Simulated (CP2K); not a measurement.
# A workflow on S2 (sulfur dimer)

We compute energy and forces (UPBE/cc-pVDZ), then energy and gradient (UPBE/cc-pCVDZ), then energy and gradient, then energy and gradient (UPBE/cc-pVTZ), then energy and gradient, then energy and gradient (UPBE/cc-pCVTZ), then energy and gradient of S2 (sulfur dimer). 

The results are computed with CP2K 2026.2.

## Step 1: Starting point

S2 has 2 atoms, charge 0, and is taken as a triplet. As SMILES, `S=S`. The S1–S2 distance was set to 2.550 Å, away from the relaxed value.

Bond lengths: S1–S2 2.550 Å.

## Step 2: Energy and gradient at UPBE/cc-pVDZ (run 1)

The input, molecule.inp:

```
&GLOBAL
   PROJECT_NAME molecule
   RUN_TYPE ENERGY_FORCE
   PRINT_LEVEL MEDIUM
&END GLOBAL
&FORCE_EVAL
   METHOD QS
   &DFT
      BASIS_SET_FILE_NAME ./cc_pvdz.basis
      POTENTIAL_FILE_NAME POTENTIAL
      CHARGE 0
      MULTIPLICITY 3
      UKS T
      &QS
         METHOD GAPW
         EPS_DEFAULT 1.0E-10
      &END QS
      &MGRID
         CUTOFF 280
         REL_CUTOFF 50
         NGRIDS 4
      &END MGRID
      &POISSON
         PERIODIC NONE
         POISSON_SOLVER WAVELET
      &END POISSON
      &SCF
         SCF_GUESS ATOMIC
         EPS_SCF 1.0E-06
         MAX_SCF 50
         &OT ON
            MINIMIZER DIIS
            PRECONDITIONER FULL_ALL
         &END OT
         &OUTER_SCF
            EPS_SCF 1.0E-06
            MAX_SCF 5
         &END OUTER_SCF
      &END SCF
      &XC
         &XC_FUNCTIONAL
            &GGA_X_PBE
            &END GGA_X_PBE
            &GGA_C_PBE
            &END GGA_C_PBE
         &END XC_FUNCTIONAL
      &END XC
      &PRINT
         &MOMENTS
            PERIODIC F
            REFERENCE COM
            MAX_MOMENT 1
         &END MOMENTS
         &MO_CUBES
            NLUMO 1
            NHOMO -1
            WRITE_CUBE F
         &END MO_CUBES
         &HIRSHFELD OFF
         &END HIRSHFELD
      &END PRINT
   &END DFT
   &SUBSYS
      &CELL
         ABC [angstrom] 10.8 10.8 10.8
         PERIODIC NONE
      &END CELL
      &COORD
         S      5.400000     5.400000     4.124800
         S      5.400000     5.400000     6.675200
      &END COORD
      &KIND S
         BASIS_SET cc-pVDZ
         POTENTIAL ALL
      &END KIND
   &END SUBSYS
   &PRINT
      &FORCES ON
      &END FORCES
   &END PRINT
&END FORCE_EVAL
```

The run is started by

```bash
$ OMP_NUM_THREADS=2 cp2k.psmp -i molecule.inp -o molecule.out
```

The log of the run (excerpt; [...] marks lines left out):

```text
CP2K| version string:                                       CP2K version 2026.2
[...]
 GLOBAL| Method name                                                        CP2K
[...]
 GLOBAL| Run type                                                   ENERGY_FORCE
[...]
 DFT| Spin unrestricted (spin-polarized) Kohn-Sham calculation               UKS
 DFT| Multiplicity                                                             3
[...]
 DFT| Charge                                                                   0
[...]
 FUNCTIONAL| GGA_X_PBE:
[...]
 FUNCTIONAL| GGA_C_PBE:
[...]
 QS| Method:                                                                GAPW
[...]
 QS| Density cutoff [a.u.]:                                                140.0
[...]
 QS| Relative density cutoff [a.u.]:                                        25.0
[...]
                             - Atoms:                                          2
[...]
                             - Spherical basis functions:                     36
[...]
 Number of electrons:                                                         17
[...]
     1 OT DIIS     0.15E+00    2.3     0.30234382      -767.5856310983 -7.68E+02
[...]
    20 OT DIIS     0.15E+00    1.8     0.00000053      -795.9571865571 -8.48E-10
  *** SCF run converged in    20 steps ***
[...]
  Overlap energy of the core charge distribution:               0.00000000000003
  Self energy of the core charge distribution:               -343.88698425768007
  Core Hamiltonian energy:                                   -456.98911912114505
  Hartree energy:                                              58.51143474149685
  Exchange-correlation energy:                                -10.10358683876847
[...]
                     Mulliken Population Analysis
 #  Atom  Element  Kind  Atomic population (alpha,beta) Net charge  Spin moment
       1     S        1         8.500003     7.499997     0.000000     1.000005
       2     S        1         8.499997     7.500003    -0.000000     0.999995
 # Total charge and spin       17.000000    15.000000     0.000000     2.000000
[...]
  Dipole moment [Debye]
    X=  0.2271757E-05 Y= -0.2209165E-06 Z= -0.2473530E-05  Total=      0.0000034
[...]
 HOMO - LUMO gap [eV] :    1.237108
 ENERGY| Total FORCE_EVAL ( QS ) energy [hartree]           -795.957186557086288
 FORCES| Atomic forces [hartree/bohr]
 FORCES|   Atom     x               y               z               |f|
 FORCES|      1  7.94569496E-08 -1.41254973E-07  8.31270964E-02   8.31270964E-02
 FORCES|      2 -7.89619444E-08  1.42140241E-07 -8.31267303E-02   8.31267303E-02
 FORCES| Sum     4.95005207E-10  8.85268064E-10  3.66155959E-07
 FORCES| Total atomic force                                       3.66157364E-07
[...]
```

Wall time 2 min (2 threads of Intel Xeon Platinum 8488C (Sapphire Rapids), shared host); peak memory 1 GiB.

## Step 3: Energy and forces at UPBE/cc-pCVDZ (run 2)

The input, job.inp:

```
&GLOBAL
   PROJECT_NAME job
   RUN_TYPE ENERGY_FORCE
   PRINT_LEVEL MEDIUM
&END GLOBAL
&FORCE_EVAL
   METHOD Quickstep
   &DFT
      BASIS_SET_FILE_NAME ./cc_pcvdz.basis
      POTENTIAL_FILE_NAME POTENTIAL
      MULTIPLICITY 3
      UKS T
      &QS
         METHOD GAPW
         EPS_DEFAULT 1.0E-10
      &END QS
      &MGRID
         CUTOFF 280
         REL_CUTOFF 50
         NGRIDS 4
      &END MGRID
      &POISSON
         PERIODIC NONE
         POISSON_SOLVER WAVELET
      &END POISSON
      &SCF
         SCF_GUESS ATOMIC
         EPS_SCF 1.0E-06
         MAX_SCF 50
         &OT
            MINIMIZER DIIS
            PRECONDITIONER FULL_ALL
         &END OT
         &OUTER_SCF
            EPS_SCF 1.0E-06
            MAX_SCF 5
         &END OUTER_SCF
      &END SCF
      &XC
         &XC_FUNCTIONAL
            &GGA_X_PBE
            &END GGA_X_PBE
            &GGA_C_PBE
            &END GGA_C_PBE
         &END XC_FUNCTIONAL
      &END XC
      &PRINT
         &MOMENTS
            PERIODIC F
            REFERENCE COM
            MAX_MOMENT 1
         &END MOMENTS
         &MO_CUBES
            NLUMO 1
            NHOMO -1
            WRITE_CUBE F
         &END MO_CUBES
         &HIRSHFELD OFF
         &END HIRSHFELD
      &END PRINT
   &END DFT
   &SUBSYS
      &CELL
         ABC 10.1 10.1 10.1
         PERIODIC NONE
      &END CELL
      &COORD
         S      5.050000     5.050000     4.105400
         S      5.050000     5.050000     5.994600
      &END COORD
      &KIND S
         BASIS_SET cc-pCVDZ
         POTENTIAL ALL
      &END KIND
   &END SUBSYS
   &PRINT
      &FORCES ON
      &END FORCES
   &END PRINT
&END FORCE_EVAL
```

The run is started by

```bash
$ OMP_NUM_THREADS=2 cp2k.psmp -i job.inp > job.out 2>&1
```

The log of the run (excerpt; [...] marks lines left out):

```text
CP2K| version string:                                       CP2K version 2026.2
[...]
 GLOBAL| Method name                                                        CP2K
[...]
 GLOBAL| Run type                                                   ENERGY_FORCE
[...]
 DFT| Spin unrestricted (spin-polarized) Kohn-Sham calculation               UKS
 DFT| Multiplicity                                                             3
[...]
 DFT| Charge                                                                   0
[...]
 FUNCTIONAL| GGA_X_PBE:
[...]
 FUNCTIONAL| GGA_C_PBE:
[...]
 QS| Method:                                                                GAPW
[...]
 QS| Density cutoff [a.u.]:                                                140.0
[...]
 QS| Relative density cutoff [a.u.]:                                        25.0
[...]
                             - Atoms:                                          2
[...]
                             - Spherical basis functions:                     54
[...]
 Number of electrons:                                                         17
[...]
     1 OT DIIS     0.15E+00    1.5     0.46635457      -749.7076047690 -7.50E+02
[...]
     9 OT DIIS     0.15E+00    1.1     0.00000022      -796.0406146738 -1.13E-09
  *** SCF run converged in     9 steps ***
[...]
  Overlap energy of the core charge distribution:               0.00000013260233
  Self energy of the core charge distribution:               -343.88698425768007
  Core Hamiltonian energy:                                   -456.74479759211135
  Hartree energy:                                              58.02713464108919
  Exchange-correlation energy:                                -10.24437542451389
[...]
  Dipole moment [Debye]
    X=  0.1366806E-05 Y=  0.4012946E-06 Z=  0.3498191E-05  Total=      0.0000038
[...]
 HOMO - LUMO gap [eV] :    3.846248
 ENERGY| Total FORCE_EVAL ( QS ) energy [hartree]           -796.040614673656933
 FORCES| Atomic forces [hartree/bohr]
 FORCES|   Atom     x               y               z               |f|
 FORCES|      1  2.58573893E-08 -4.53258823E-09 -2.97609635E-02   2.97609635E-02
 FORCES|      2 -1.94846172E-08  1.06972340E-08  2.97616854E-02   2.97616854E-02
 FORCES| Sum     6.37277208E-09  6.16464573E-09  7.21871048E-07
 FORCES| Total atomic force                                       7.21925498E-07
[...]
```

Wall time 69 s (2 threads of Intel Xeon Platinum 8488C (Sapphire Rapids), shared host); peak memory 0.83 GiB.

Runs 3 to 6 aren't shown in full; the table further down has their settings and results.

## Step 4: Energy and forces at UPBE/cc-pCVTZ (run 7)

The input, job.inp:

```
&GLOBAL
    PROJECT_NAME job
    RUN_TYPE ENERGY_FORCE
    PRINT_LEVEL MEDIUM
&END GLOBAL

&FORCE_EVAL
    METHOD QS
    &DFT
        BASIS_SET_FILE_NAME ./cc_pcvtz.basis
        POTENTIAL_FILE_NAME POTENTIAL
        MULTIPLICITY 3
        SPIN_POLARIZED T
        &QS
            METHOD GAPW
            EPS_DEFAULT 1.0E-10
        &END QS
        &MGRID
            CUTOFF 280
            REL_CUTOFF 50
            NGRIDS 4
        &END MGRID
        &POISSON
            PERIODIC NONE
            POISSON_SOLVER WAVELET
        &END POISSON
        &SCF
            SCF_GUESS ATOMIC
            EPS_SCF 1.0E-06
            MAX_SCF 50
            &OT
                MINIMIZER DIIS
                PRECONDITIONER FULL_ALL
            &END OT
            &OUTER_SCF
                EPS_SCF 1.0E-06
                MAX_SCF 5
            &END OUTER_SCF
        &END SCF
        &XC
            &XC_FUNCTIONAL
                &GGA_X_PBE
                &END GGA_X_PBE
                &GGA_C_PBE
                &END GGA_C_PBE
            &END XC_FUNCTIONAL
        &END XC
        &PRINT
            &MOMENTS
                PERIODIC F
                REFERENCE COM
                MAX_MOMENT 1
            &END MOMENTS
            &MO_CUBES
                NLUMO 1
                NHOMO -1
                WRITE_CUBE F
            &END MO_CUBES
            &HIRSHFELD OFF
            &END HIRSHFELD
        &END PRINT
    &END DFT
    &SUBSYS
        &CELL
            ABC 10.8 10.8 10.8
            PERIODIC NONE
        &END CELL
        &COORD
            S      5.400000     5.400000     4.124800
            S      5.400000     5.400000     6.675200
        &END COORD
        &KIND S
            BASIS_SET cc-pCVTZ
            POTENTIAL ALL
        &END KIND
    &END SUBSYS
    &PRINT
        &FORCES ON
        &END FORCES
    &END PRINT
&END FORCE_EVAL
```

The run is started by

```bash
$ OMP_NUM_THREADS=2 cp2k.psmp -i job.inp -o job.out
```

The log of the run (excerpt; [...] marks lines left out):

```text
CP2K| version string:                                       CP2K version 2026.2
[...]
 GLOBAL| Method name                                                        CP2K
[...]
 GLOBAL| Run type                                                   ENERGY_FORCE
[...]
 DFT| Spin unrestricted (spin-polarized) Kohn-Sham calculation               UKS
 DFT| Multiplicity                                                             3
[...]
 DFT| Charge                                                                   0
[...]
 FUNCTIONAL| GGA_X_PBE:
[...]
 FUNCTIONAL| GGA_C_PBE:
[...]
 QS| Method:                                                                GAPW
[...]
 QS| Density cutoff [a.u.]:                                                140.0
[...]
 QS| Relative density cutoff [a.u.]:                                        25.0
[...]
                             - Atoms:                                          2
[...]
                             - Spherical basis functions:                    118
[...]
 Number of electrons:                                                         17
[...]
     1 OT DIIS     0.15E+00    2.5     0.22407203      -755.5537145331 -7.56E+02
[...]
    11 OT DIIS     0.15E+00    1.8     0.00000060      -795.9916285602 -6.99E-09
  *** SCF run converged in    11 steps ***
[...]
  Overlap energy of the core charge distribution:               0.00000000000003
  Self energy of the core charge distribution:               -343.88698425768007
  Core Hamiltonian energy:                                   -457.13742381661689
  Hartree energy:                                              54.64610124879691
  Exchange-correlation energy:                                 -6.64846305944085
[...]
  Dipole moment [Debye]
    X=  0.7428483E-05 Y=  0.6058105E-05 Z= -0.3553051E-05  Total=      0.0000102
[...]
 HOMO - LUMO gap [eV] :    1.243710
 ENERGY| Total FORCE_EVAL ( QS ) energy [hartree]           -795.991628567420889
 FORCES| Atomic forces [hartree/bohr]
 FORCES|   Atom     x               y               z               |f|
 FORCES|      1  2.53358199E-07  4.05418418E-07  8.71724138E-02   8.71724138E-02
 FORCES|      2 -2.53263441E-07 -4.05280759E-07 -8.71724142E-02   8.71724142E-02
 FORCES| Sum     9.47588359E-11  1.37659028E-10 -3.54318352E-10
 FORCES| Total atomic force                                       3.91753417E-10
[...]
```

Wall time 3.5 min (2 threads of Intel Xeon Platinum 8488C (Sapphire Rapids), shared host); peak memory 1 GiB.

## Step 5: Overview of the runs

| run | level | cell | partner | energy (Eh) | dipole moment (D) | HOMO energy (eV) | LUMO energy (eV) | wall time |
| --- | --- | --- | --- | --- | --- | --- | --- | --- |
| 1 | UPBE/cc-pVDZ | (10.8, 10.8, 10.8) | bond moved | -795.957187 | 0.00 | -6.79 | -5.64 | 2 min |
| 2 | UPBE/cc-pCVDZ | (10.1, 10.1, 10.1) | base | -796.040615 | 0.00 | -5.65 | -4.39 | 69 s |
| 3 | UPBE/cc-pCVDZ | (10.8, 10.8, 10.8) | bond moved | -795.962661 | 0.00 | -6.81 | -5.65 | 1.8 min |
| 4 | UPBE/cc-pVTZ | (10.1, 10.1, 10.1) | base | -796.067652 | 0.00 | -5.76 | -4.45 | 89 s |
| 5 | UPBE/cc-pVTZ | (10.8, 10.8, 10.8) | bond moved | -795.983635 | 0.00 | -6.92 | -5.73 | 2.8 min |
| 6 | UPBE/cc-pCVTZ | (10.1, 10.1, 10.1) | base | -796.078617 | 0.00 | -5.75 | -4.44 | 90 s |
| 7 | UPBE/cc-pCVTZ | (10.8, 10.8, 10.8) | bond moved | -795.991629 | 0.00 | -6.90 | -5.72 | 3.5 min |

## Step 6: Summary of results

| quantity | value |
| --- | --- |
| run 7, UPBE/cc-pCVTZ: total energy | -795.99163 Eh |
| run 7, UPBE/cc-pCVTZ: dipole moment | 0.00 D |
| run 7, UPBE/cc-pCVTZ: HOMO energy (highest over α and β) | -6.90 eV |
| run 7, UPBE/cc-pCVTZ: LUMO energy (lowest over α and β) | -5.72 eV |
| run 7, UPBE/cc-pCVTZ: ⟨S²⟩ | 2.004 |
| run 7, UPBE/cc-pCVTZ: largest force on an atom | 4.483 eV/Å |
| energy change with the S1–S2 bond stretched from 1.889 to 2.550 Å, UPBE/cc-pCVDZ | 2.121 eV |
| energy change with the S1–S2 bond stretched from 1.889 to 2.550 Å, UPBE/cc-pVTZ | 2.286 eV |
| energy change with the S1–S2 bond stretched from 1.889 to 2.550 Å, UPBE/cc-pCVTZ | 2.367 eV |

At UPBE/cc-pCVDZ: with the S1–S2 bond stretched from 1.889 to 2.550 Å the energy rises by 2.12 eV (205 kJ/mol). The first shape isn't relaxed at this level, so the change isn't measured from a minimum. At UPBE/cc-pVTZ: with the S1–S2 bond stretched from 1.889 to 2.550 Å the energy rises by 2.29 eV (221 kJ/mol). At UPBE/cc-pCVTZ: with the S1–S2 bond stretched from 1.889 to 2.550 Å the energy rises by 2.37 eV (55 kcal/mol). All runs together took 14 min, the longest 3.5 min.
